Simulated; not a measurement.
## 1,2-elimination from carbon

Start structure (C$_{2}$H$_{4}$ClF, closed shell), relaxed at PBE0-D4/def2-TZVP:

```xyz
8
angstrom
F -0.5415 -0.9735 1.3322
C 0.1873 -0.6316 0.2326
Cl -0.2081 -1.7700 -1.0818
H 1.2399 -0.7997 0.4644
C -0.1145 0.7815 -0.1666
H 0.1289 1.4472 0.6644
H 0.4805 1.0629 -1.0352
H -1.1724 0.8830 -0.4101
```

The step: C₂H₄ClF (CC(F)Cl) → C₂H₃Cl (C=CCl) + HF; bonds formed: F1–H8; bonds broken: F1–C2, C5–H8. Program: an electronic-structure code. Basis: def2-TZVPP and def2-QZVPP. Cores are frozen in the correlated methods. Extrapolation: Hartree–Fock as exp(−7.88 √X), correlation as X^−2.97. Energies below are by CCSD(T) at an estimated basis limit (MP2 extrapolated from triple and quadruple zeta, plus CCSD(T) − MP2 in triple zeta).

What are the electronic barrier and the energy of the step, from the start structure to the end structure? (Judge from chemistry; the value comes from the calculation.)

The calculation gives: Barrier 279.6 kJ/mol; step energy 59.5 kJ/mol (uphill); reverse barrier, their difference, 220.1 kJ/mol. Barrier and step energy count from the start structure, the reverse barrier from the end structure.

The saddle point: One imaginary mode of 1752i cm⁻¹.
```csv
pair,start (Å),saddle (Å),end (Å)
F1–H8,2.62,1.30,0.93
F1–C2,1.36,1.95,3.18
C5–H8,1.09,1.30,2.18
```

Zero-point energy (harmonic, PBE0-D4): ZPE is 155.0 kJ/mol at the start and 135.6 kJ/mol at the saddle, so the barrier goes from 279.6 to 260.2 kJ/mol.

First-order rate constant out of the start structure at 298 K by transition-state theory, with harmonic vibrational free energies alone and no tunnelling: ΔA‡ = 260.2 kJ/mol, so k = (kB T/h) exp(−ΔA‡/kB T) ≈ 10^-33 s⁻¹ (an order of magnitude at best: rotation, the number of equivalent paths and anharmonicity are left out).

T1 diagnostic: at most 0.020.

For scale, one of the runs: CCSD(T)/def2-TZVPP, 191 basis functions, launched by `dft run in.yaml --threads 2 --pin off --events-out ev --progress --plain --max-ram 4352MiB`. Hardware: 2 CPU threads of an Arm Neoverse V2, shared host. Wall time 72 s; peak host memory 2.2 GiB.
